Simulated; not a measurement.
Job for the program: R-PBE0/def2-TZVPPD on CH2O (SMILES C=O) with ghost functions. Files ending in .json are basis or fitting sets from the Basis Set Exchange.

Input:
```yaml
crystal:
  periodic: [false, false, false]
  atoms:
    - {symbol: C, position_ang: [-0.25731988, 0.06781732, 3.78620685]}
    - {symbol: O, position_ang: [0.84738811, -0.35211352, 3.58120548]}
    - {symbol: H, position_ang: [-0.64738159, 0.21162252, 4.81217635]}
    - {symbol: H, position_ang: [-0.94452599, 0.33378955, 2.96079003]}
basis:
  gaussian:
    orbitals: def2-TZVPPD.json
    ghost_atoms:
      - {symbol: C, position_ang: [-0.02331446, -0.00315736, 0.11219479]}
      - {symbol: H, position_ang: [-0.92380223, -0.61666894, 0.13498743]}
      - {symbol: H, position_ang: [0.61089034, -0.24874705, 0.96280025]}
      - {symbol: H, position_ang: [0.51752227, -0.19591626, -0.81338865]}
      - {symbol: H, position_ang: [-0.30088969, 1.05004129, 0.15171320]}
hamiltonian:
  xc: {name: PBE0}
scf: {lower_state_search: off}
```

The log:

```
WARN dft: RAYON_NUM_THREADS=1 ignored (pool sized by the plan → 1); use --threads N
Functional definition: PBE0
these checks for a lower state are left out or cut short: stability, starts, cluster_reference, orbital_swaps, neighbouring_geometries, increment
integrals: 0.08 GiB planned
840 factors; their error is unknown
mean field: 0.86 GiB planned
mean field evaluation 1: about -3110.7170 eV, gradient 4.0e1 eV
mean field evaluation 2: about -3105.0097 eV, gradient 6.9e1 eV
mean field evaluation 4: about -3113.5212 eV, gradient 2.0e0 eV
mean field evaluation 8: about -3113.5308 eV, gradient 4.6e-2 eV
mean field -3113.53076235 eV, -114.4201450895 hartree, gradient 1.7e-6 eV, S^2 0.000000; 0 other end points of the search recorded, 0 dependent functions left out
reference -3113.53079291 eV, -114.4201462125 hartree; 8, 8 occupied and 208, 208 virtual orbitals, 840 factors
Total energy: -3113.53079291 eV, -114.4201462125 hartree
Checks for a lower state left out: stability, starts, cluster_reference, orbital_swaps, neighbouring_geometries, increment
```

Self-consistency was reached.

Cost: very roughly 1.4 core-seconds.
